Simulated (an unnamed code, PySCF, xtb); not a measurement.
Energy landscape of CH2, singlet (an excited state: the ground state is a triplet): symmetric bend, bond length relaxed. Scanned: H-C-H angle. Other coordinates (C-H bond length) were minimised at PBE0/def2-TZVP.

Methods: RHF/6-31G* = PySCF 2.14.0 with restricted Hartree-Fock/6-31G*, spherical d; GFN1-xTB (xtb); FCI/aug-cc-pVDZ = full CI/aug-cc-pVDZ, frozen core run with the unnamed code.

Energies in mEh, each method relative to its own lowest point.

| a / ° | RHF/6-31G* | GFN1-xTB | FCI/aug-cc-pVDZ |
|---|---|---|---|
| 172.39 | 58.2 | 39.4 | 44.6 |
| 165.21 | 54.3 | 37.5 | ? |
| 156.68 | ? | 32.4 | 39.0 |
| 148.54 | 38.0 | 25.7 | 32.9 |
| 138.18 | 25.4 | ? | 23.2 |
| 133.16 | 19.5 | 12.3 | 18.3 |
| 125.13 | 11.0 | 6.5 | 10.9 |
| 115.66 | ? | 1.7 | ? |
| 107.81 | 0.0 | 0.0 | 0.7 |
| 98.19 | 0.1 | 1.4 | 0.0 |
| 90.65 | 4.0 | 5.7 | 2.5 |
| 84.58 | 9.8 | 11.5 | 6.6 |
| 77.18 | 20.3 | 21.7 | 14.3 |
| 66.65 | 41.8 | 42.9 | 30.7 |
| 60 | 59.1 | 60.7 | 44.4 |

Problem. Complete the blanks.

Solution. 
- 165.21, FCI/aug-cc-pVDZ: 43.0
- 156.68, RHF/6-31G*: 46.9
- 138.18, GFN1-xTB: 16.5
- 115.66, RHF/6-31G*: 3.4
- 115.66, FCI/aug-cc-pVDZ: 4.1

The scan ran from 180.0 to 60.0; beyond the range shown the relaxed coordinates jump or full CI changes its symmetry label.
